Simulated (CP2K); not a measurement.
# CH2ClF (SMILES FCCl) at MNDO

What is the vertical electron affinity of CH2ClF at MNDO? 

The results are computed with CP2K 2026.2.

1 further run of the same task is left out (it didn't finish).

## (1) Starting point

CH2ClF: 5 atoms, total charge 0, spin state singlet. As SMILES, `FCCl`. Geometry: relaxed at GFN2-xTB.

Bond lengths: F1–C2 1.350 Å, C2–Cl3 1.778 Å, C2–H4 1.094 Å, C2–H5 1.093 Å. Angles: F1–C2–Cl3 109.9°, F1–C2–H4 108.3°, F1–C2–H5 108.3°, Cl3–C2–H4 108.8°, Cl3–C2–H5 108.8°, H4–C2–H5 112.8°.

## (2) The energy at MNDO

calc.inp

```
&GLOBAL
 PROJECT_NAME calc
 RUN_TYPE ENERGY
 PRINT_LEVEL MEDIUM
&END GLOBAL

&FORCE_EVAL
 METHOD QS
 &DFT
  CHARGE 0
  MULTIPLICITY 1
  ! Quickstep
  &QS
   METHOD MNDO
   EPS_DEFAULT 1.0E-10
   &SE
    &COULOMB
     CUTOFF [angstrom] 50
     RC_RANGE [angstrom] 0
    &END COULOMB
    &EXCHANGE
     CUTOFF [angstrom] 50
     RC_RANGE [angstrom] 0
    &END EXCHANGE
   &END SE
  &END QS
  &POISSON
   PERIODIC NONE
   POISSON_SOLVER ANALYTIC
  &END POISSON
  ! self-consistent field
  &SCF
   SCF_GUESS ATOMIC
   EPS_SCF 1.0E-06
   MAX_SCF 80
   ADDED_MOS 4
   &DIAGONALIZATION
    ALGORITHM STANDARD
   &END DIAGONALIZATION
   &MIXING
    METHOD DIRECT_P_MIXING
    ALPHA 0.4
   &END MIXING
  &END SCF
  &PRINT
   &MOMENTS
    PERIODIC F
    REFERENCE COM
    MAX_MOMENT 1
   &END MOMENTS
   &MO ON
    ENERGIES T
    OCCUPATION_NUMBERS T
    NDIGITS 6
    &EACH
     QS_SCF 0
    &END EACH
    ADD_LAST NUMERIC
   &END MO
   &HIRSHFELD OFF
   &END HIRSHFELD
  &END PRINT
 &END DFT
 ! atoms, cell and kinds
 &SUBSYS
  &CELL
   ABC [angstrom] 17.8 18.1 17.8
   PERIODIC NONE
  &END CELL
  &COORD
   F     -0.961430     0.555620     0.759570
   C      0.089310     0.086110     0.053530
   Cl    -0.435760    -1.243020    -1.003820
   H      0.832390    -0.297250     0.758420
   H      0.475490     0.898550    -0.567690
  &END COORD
  &TOPOLOGY
   &CENTER_COORDINATES
   &END CENTER_COORDINATES
  &END TOPOLOGY
 &END SUBSYS
&END FORCE_EVAL
```

Command:

```sh
$ OMP_NUM_THREADS=1 cp2k.psmp calc.inp > calc.out
```

The program printed, cut to the lines that bear on the results:

```text
CP2K| version string:                                       CP2K version 2026.2
[...]
 GLOBAL| Method name                                                        CP2K
[...]
 GLOBAL| Run type                                                         ENERGY
[...]
                             - Atoms:                                          5
[...]
                             - Spherical basis functions:                     14
[...]
 Number of electrons:                                                         20
[...]
     1 P_Mix/Diag. 0.40E+00    0.0     0.59982228       -33.1805821155 -3.32E+01
[...]
    15 DIIS/Diag.  0.32E-06    0.0     0.00000090       -36.4183851092 -8.06E-12
  *** SCF run converged in    15 steps ***
  Core-core repulsion energy [eV]:                            964.95247001332780
  Core Hamiltonian energy [eV]:                             -1650.05657531885026
  Two-electron integral energy [eV]:                         -611.78110267494628
  Electronic energy [eV]:                                   -1955.94712665632323
  Total energy [eV]:                                         -990.99465664299566
  Atomic reference energy [eV]:                               988.12008309296277
  Heat of formation [kcal/mol]:                               -66.28924609892844
[...]
 SE_DIPOLE| Moment [Debye]         -1.91769264      -0.75075481      -0.16113451
 SE_DIPOLE| Derivative [a.u.]       0.00000000       0.00000000       0.00000000
 ENERGY| Total FORCE_EVAL ( QS ) energy [hartree]            -36.418385109224275
[...]
```

It took 1.5 s on 1 thread of Intel Xeon Platinum 8175M at 2.50GHz (Skylake/Cascade Lake), shared host; peak memory 0.18 GiB.

## (3) The doublet anion

mol.inp

```
&GLOBAL
 PROJECT mol
 RUN_TYPE ENERGY
 PRINT_LEVEL MEDIUM
&END GLOBAL

&FORCE_EVAL
 METHOD QUICKSTEP
 &DFT
  CHARGE -1
  MULTIPLICITY 2
  UKS T
  &QS
   METHOD MNDO
   EPS_DEFAULT 1.0E-10
   &SE
    &COULOMB
     CUTOFF [angstrom] 50
     RC_RANGE [angstrom] 0
    &END COULOMB
    &EXCHANGE
     CUTOFF [angstrom] 50
     RC_RANGE [angstrom] 0
    &END EXCHANGE
   &END SE
  &END QS
  &POISSON
   PERIODIC NONE
   POISSON_SOLVER ANALYTIC
  &END POISSON
  &SCF
   SCF_GUESS ATOMIC
   EPS_SCF 1.0E-06
   MAX_SCF 80
   &DIAGONALIZATION
    ALGORITHM STANDARD
   &END DIAGONALIZATION
   &MIXING
    METHOD DIRECT_P_MIXING
    ALPHA 0.4
   &END MIXING
  &END SCF
  &PRINT
   &MOMENTS
    PERIODIC F
    REFERENCE COM
    MAX_MOMENT 1
   &END MOMENTS
   &MO ON
    ENERGIES T
    OCCUPATION_NUMBERS T
    NDIGITS 6
    &EACH
     QS_SCF 0
    &END EACH
    ADD_LAST NUMERIC
   &END MO
   &HIRSHFELD OFF
   &END HIRSHFELD
  &END PRINT
 &END DFT
 &SUBSYS
  &CELL
   ABC 17.8 18.1 17.8
   PERIODIC NONE
  &END CELL
  &COORD
   F     -0.961430     0.555620     0.759570
   C      0.089310     0.086110     0.053530
   Cl    -0.435760    -1.243020    -1.003820
   H      0.832390    -0.297250     0.758420
   H      0.475490     0.898550    -0.567690
  &END COORD
  &TOPOLOGY
   &CENTER_COORDINATES
   &END CENTER_COORDINATES
  &END TOPOLOGY
 &END SUBSYS
&END FORCE_EVAL
```

Command:

```sh
$ OMP_NUM_THREADS=1 cp2k.psmp mol.inp > mol.out
```

The program printed, cut to the lines that bear on the results:

```text
CP2K| version string:                                       CP2K version 2026.2
[...]
 GLOBAL| Method name                                                        CP2K
[...]
 GLOBAL| Run type                                                         ENERGY
[...]
                             - Atoms:                                          5
[...]
                             - Spherical basis functions:                     14
[...]
 Number of electrons:                                                         11
[...]
     1 P_Mix/Diag. 0.40E+00    0.0     0.35868936       -33.5405447041 -3.35E+01
[...]
    17 DIIS/Diag.  0.14E-06    0.0     0.00000061       -36.4155163490 -4.04E-12
  *** SCF run converged in    17 steps ***
  Core-core repulsion energy [eV]:                            964.95247001332780
  Core Hamiltonian energy [eV]:                             -1700.01507747788446
  Two-electron integral energy [eV]:                         -511.70797248411117
  Electronic energy [eV]:                                   -1955.86906371993996
  Total energy [eV]:                                         -990.91659370661216
  Atomic reference energy [eV]:                               988.12008309296277
  Heat of formation [kcal/mol]:                               -64.48907187793111
[...]
 SE_DIPOLE| Moment [Debye]         -0.55024761      -0.94860134      -0.70660327
 SE_DIPOLE| Derivative [a.u.]       0.00000000       0.00000000       0.00000000
 ENERGY| Total FORCE_EVAL ( QS ) energy [hartree]            -36.415516348973235
[...]
```

Wall time 1.5 s (1 thread of Intel Xeon Platinum 8175M at 2.50GHz (Skylake/Cascade Lake), shared host); peak memory 0.18 GiB.

## (4) Results

At MNDO:

| quantity | value |
| --- | --- |
| singlet CH2ClF: total energy | -36.41839 Eh |
| singlet CH2ClF: dipole moment | 2.07 D |
| singlet CH2ClF: HOMO energy | -12.62 eV |
| singlet CH2ClF: LUMO energy | 0.33 eV |
| singlet CH2ClF: HOMO–LUMO gap | 12.95 eV |
| singlet CH2ClF: heat of formation | -66.3 kcal/mol |
| doublet anion: total energy | -36.41552 Eh |
| doublet anion: HOMO energy (highest over α and β) | -0.16 eV |
| doublet anion: heat of formation | -64.5 kcal/mol |
| vertical electron affinity (to the doublet anion) | -0.078 eV |

In words: The anion lies 0.08 eV (1.8 kcal/mol) above the neutral: the electron isn't bound at this level.
